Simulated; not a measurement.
Zero-point energy: BLYP/6-31G* against CCSD(T) for 11 period-3 main-group species (kcal/mol; each level at its own relaxed geometries; where no basis is named, def2-TZVP; correlated levels with the program's default frozen cores; DFT functionals carry a dispersion term only where D3 is named; B3LYP without a tag has the VWN-RPA local term).

```json
[
 {"species": "SiHCl, singlet", "quantity": "harmonic zero-point energy", "BLYP/6-31G*": "4.58", "B3LYP/6-31G*": "4.79", "CCSD(T)": "4.88", "BLYP/6-31G* − CCSD(T)": "-0.30"},
 {"species": "[PH4]+, singlet", "quantity": "harmonic zero-point energy", "BLYP/6-31G*": "21.71", "B3LYP/6-31G*": "22.40", "CCSD(T)": "22.25", "BLYP/6-31G* − CCSD(T)": "-0.55"},
 {"species": "CCl2, singlet", "quantity": "harmonic zero-point energy", "BLYP/6-31G*": "2.30", "B3LYP/6-31G*": "2.49", "CCSD(T)": "2.62", "BLYP/6-31G* − CCSD(T)": "-0.32"},
 {"species": "[H3OSi]+, singlet", "quantity": "harmonic zero-point energy", "BLYP/6-31G*": "18.28", "B3LYP/6-31G*": "18.88", "CCSD(T)": "18.93", "BLYP/6-31G* − CCSD(T)": "-0.65"},
 {"species": "[AlH2]+, singlet", "quantity": "harmonic zero-point energy", "BLYP/6-31G*": "7.26", "B3LYP/6-31G*": "7.50", "CCSD(T)": "7.42", "BLYP/6-31G* − CCSD(T)": "-0.15"},
 {"species": "hydrogen sulfide, singlet", "quantity": "harmonic zero-point energy", "BLYP/6-31G*": "9.16", "B3LYP/6-31G*": "9.50", "CCSD(T)": "9.54", "BLYP/6-31G* − CCSD(T)": "-0.38"},
 {"species": "PH5, singlet", "quantity": "harmonic zero-point energy", "BLYP/6-31G*": "25.52", "B3LYP/6-31G*": "26.54", "CCSD(T)": "26.94", "BLYP/6-31G* − CCSD(T)": "-1.41"},
 {"species": "CH2Si, bonds 2 C–H, 1 C–Si (C2v), singlet", "quantity": "harmonic zero-point energy", "BLYP/6-31G*": "13.42", "B3LYP/6-31G*": "13.88", "CCSD(T)": "13.65", "BLYP/6-31G* − CCSD(T)": "-0.22"},
 {"species": "[BClH]+, singlet", "quantity": "harmonic zero-point energy", "BLYP/6-31G*": "7.51", "B3LYP/6-31G*": "7.70", "CCSD(T)": "7.74", "BLYP/6-31G* − CCSD(T)": "-0.23"},
 {"species": "F2Si, singlet", "quantity": "harmonic zero-point energy", "BLYP/6-31G*": "2.86", "B3LYP/6-31G*": "2.99", "CCSD(T)": "3.00", "BLYP/6-31G* − CCSD(T)": "-0.15"},
 {"species": "AlH2F, singlet", "quantity": "harmonic zero-point energy", "BLYP/6-31G*": "9.49", "B3LYP/6-31G*": "9.76", "CCSD(T)": "9.75", "BLYP/6-31G* − CCSD(T)": "-0.26"}
]
```

Over these rows BLYP/6-31G* lies above CCSD(T) in 0 and below it in 11. Mean signed difference -0.42 kcal/mol (median -0.30), mean absolute 0.42 kcal/mol. Range: -1.41 (PH5, singlet) to -0.15 ([AlH2]+, singlet); the mean absolute value is 3.6 % of the mean CCSD(T) value. Mean absolute difference of the other levels: B3LYP/6-31G* 0.11. Closest to frozen-core CCSD(T)/def2-TZVP on these rows: B3LYP/6-31G* (levels within 20 % of the best count alike).

CCSD(T) is a level with limits of its own, so these are differences from it and not errors. How the rows were picked: each rests on the lowest structure that CCSD(T) found for a species, here main-group singlets alone, and only if it has the bonds drawn (isomer and cluster sets apart). 13 such values of this class stand on points that pass the checks (modes over 15 cm⁻¹, clear bonding, no singlet with degenerate open orbitals and, where defined, T1 under 0.022 for singlets or 0.03 for open shells and <S²> within 0.1 of the pure value); d metals and atoms beyond krypton are not taken. For 11 of them BLYP/6-31G* reaches like points (same bonds, angles within 12°, torsions within 30°, angle sums at three-coordinate atoms within 8°) that pass too; the other 2 are left out, so the spread may be understated. All of them are shown. Differences are taken before rounding.

SiHCl, singlet, CCl2, singlet, CH2Si, bonds 2 C–H, 1 C–Si (C2v), singlet, F2Si, singlet: The log notes that the restricted HF determinant, a minimum among restricted ones, is lowered by spin polarisation, as is common in HF with low-lying triplets, stretched bonds or diradicals.
